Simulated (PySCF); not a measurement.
**How the method moves the gas-phase deprotonation enthalpies of propionaldehyde**

Structure: `CCC=O` (C3H6O). Non-hydrogen atoms are numbered in `[CH3:1][CH2:2][CH:3]=[O:4]`.

All levels share the PBE0-D3(BJ)/ma-def2-SVP structures and the PBE0-D3(BJ)/ma-def2-SVP thermal terms; only the single-point energies (PySCF) change. Values are gas-phase deprotonation enthalpies (298 K, kJ/mol).

Measured (NIST Chemistry WebBook): deprotonation enthalpy (ΔH) 1530 kJ/mol.

```tsv
level	C2	C3	time
B3LYP-D3(BJ)/ma-def2-SVP	1520	1653	4 s
OPBE/ma-def2-TZVP (grid 3)	1534	1668	40 s
ωB97X-D3(BJ)/ma-def2-TZVP	1547	1666	–
TPSSh-D3(BJ)/def2-SVP (grid 3)	1577	1727	18 s
```

Times are wall times for all single points of a level on 1 thread of Intel Xeon 6975P-C, a shared host; the dash marks the run that also made the structures. OPBE ran on a slower path of this set-up, which computes the density-fitting integrals anew in every SCF cycle while the other levels store them. So the times needn't show the usual order of cost, and those levels read slower than they are.

The widest spread is that of C3: 73 kJ/mol, from 1653 to 1727.

Caveats: C1 is not listed: the run failed or kept an imaginary mode, or the ion rearranged or equalled another.

Bases without diffuse functions serve anions poorly.

Differences come from unrounded values, so a last digit can differ from that of the printed terms.
